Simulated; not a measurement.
We consider rock-salt ScN, described by PBEsol (PAW).

Run with plane-wave cutoff 520 eV, 14×14×14 k mesh, Fermi–Dirac smearing 0.01 eV, scalar-relativistic PAW data made under PBE.

Pressure at four volumes; x = ln(V/11.134 Å³). One pressure is withheld.

```json
[
 {"V (Å³/atom)": "10.466", "x": "-0.0619", "P (GPa)": "14.97"},
 {"V (Å³/atom)": "11.134", "x": "0.0000", "P (GPa)": "0.02"},
 {"V (Å³/atom)": "11.579", "x": "0.0392", "P (GPa)": "-7.70"},
 {"V (Å³/atom)": "11.802", "x": "0.0583", "P (GPa)": "?"}
]
```

Task: Pass a parabola P(x) through the three rows shown, estimate the bulk modulus and its pressure derivative near zero pressure, and predict the withheld pressure.

Result: Slopes between the rows: (0.02 − (14.97))/(0.0000 − (-0.0619)) = -241.52 and (-7.70 − (0.02))/(0.0392 − (0.0000)) = -196.94 GPa. Their difference over the span 0.1011 is c = 44.58/0.1011 = 440.9 GPa, so P(x) = 14.97 + (-241.52)(x − (-0.0619)) + 440.9 (x − (-0.0619))(x − (0.0000)). At the middle row B = −dP/dx = −[-241.52 + 440.9 × 0.0619] = 214.2 GPa, and B′ = dB/dP = 2c/B = 4.1. At x = 0.0583 the parabola gives -10.97 GPa; the run gives -11.00 GPa. The Birch–Murnaghan fit to the energies at all volumes has B0 = 213 GPa and B′ = 4.1.

Note: this level leaves the solid without a gap, although one is measured.
